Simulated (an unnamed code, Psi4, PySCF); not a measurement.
System: C$_{2}$H$_{4}$O (charge 0, singlet). SMILES: O1CC1
Geometry from a B3LYP-D3(BJ)/def2-TZVP (unnamed code) optimisation:
```
C
H 1 1.0856
H 1 1.0856 2 115.55
O 1 1.4278 2 115.22 3 -138.36
C 4 1.4278 1 61.63 2 -110.75
H 5 1.0856 4 115.22 1 -110.75
H 5 1.0856 6 115.55 4 138.36
```

HF/3-21G beside other levels, property by property. Terms: atomisation electronic, to ground-state atoms; no spin-orbit coupling; valence correlation only; UHF or UKS for open shells; six Cartesian d functions in 6-31G* and its kin unless marked 5d; dispersion terms only where a functional's name holds one; non-relativistic. CBS(X,Y): correlation extrapolated as X^-3; Hartree-Fock from the larger set. [CCSD(T)-MP2]/basis is that difference in the basis named. First-principles rows: single points at B3LYP-D3(BJ) geometries (unnamed code), with unscaled harmonic terms from B3LYP/6-31G* at its own minima, enthalpies of formation by atomisation with measured atoms. Anions need diffuse functions, which STO-3G, LANL2DZ, def2-SVP, cc-pVDZ and Pople sets without + lack.

Measured values: Active Thermochemical Tables 1.112 (ions: stationary electron), as tabulated in the package chemicals; they hold spin-orbit and core effects, anharmonicity. Coupled cluster (unnamed code) is a level with limits of its own, used here on species with T1 under 0.025 (0.045 for open shells) and stable references: (a) RI-MP2/CBS(aug-cc-pVTZ,aug-cc-pVQZ)+[CCSD(T)-MP2]/aug-cc-pVTZ; (b) RI-MP2/CBS(cc-pVTZ,cc-pVQZ)+[CCSD(T)-MP2]/cc-pVTZ.

```json
[
 {"property": "atomisation energy (kcal/mol)", "HF/3-21G (unnamed code)": "412.7", "BP86/def2-SVP (PySCF)": "677.6", "B3LYP/6-31G* (unnamed code)": "647.5", "wB97X-D/6-31G* (Psi4)": "651.1", "to compare with": "650.6 coupled cluster (a)"},
 {"property": "C-H bond dissociation enthalpy at 298 K, to [CH]1CO1 + H atom (kcal/mol)", "HF/3-21G (unnamed code)": "84.2", "BP86/def2-SVP (PySCF)": "99.9", "B3LYP/6-31G* (unnamed code)": "101.5", "wB97X-D/6-31G* (Psi4)": "102.7", "to compare with": "104.7 coupled cluster (b)"},
 {"property": "proton affinity at O (heteroatom site), enthalpy at 298 K, to C1C[OH+]1 (kcal/mol)", "HF/3-21G (unnamed code)": "196.6", "BP86/def2-SVP (PySCF)": "183.1", "B3LYP/6-31G* (unnamed code)": "184.4", "wB97X-D/6-31G* (Psi4)": "185.3", "to compare with": "184.3 coupled cluster (b)"},
 {"property": "enthalpy of formation at 298 K (kcal/mol)", "HF/3-21G (unnamed code)": "225.9", "BP86/def2-SVP (PySCF)": "-39.0", "B3LYP/6-31G* (unnamed code)": "-8.9", "wB97X-D/6-31G* (Psi4)": "-12.5", "to compare with": "-12.6 measured"},
 {"property": "deprotonation enthalpy (C-H bond) at 298 K, to [CH-]1CO1 + H+ (kcal/mol)", "HF/3-21G (unnamed code)": "422.9", "BP86/def2-SVP (PySCF)": "414.0", "B3LYP/6-31G* (unnamed code)": "422.5", "wB97X-D/6-31G* (Psi4)": "423.8", "to compare with": "405.1 coupled cluster (a)"}
]
```

As the rows show:
- atomisation energy: HF/3-21G lies 237.9 kcal/mol below coupled cluster.
- C-H bond dissociation enthalpy at 298 K, to [CH]1CO1 + H atom: HF/3-21G lies 20.5 kcal/mol below coupled cluster.
- proton affinity at O (heteroatom site), enthalpy at 298 K, to C1C[OH+]1: HF/3-21G lies 12.3 kcal/mol above coupled cluster.
- enthalpy of formation at 298 K: HF/3-21G lies 238.5 kcal/mol above the measured value.
- deprotonation enthalpy (C-H bond) at 298 K, to [CH-]1CO1 + H+: HF/3-21G lies 17.8 kcal/mol above coupled cluster.

The properties are those with a value to compare with, at most eight drawn at random. No case is left out for the size of its miss. Left out are saddle points of the reference geometry, anions that the best level run finds unbound, excited spin states, species near biochemistry, cases with under five habitual levels, runs that failed or whose electronic state is in doubt, and table entries that another table contradicts.
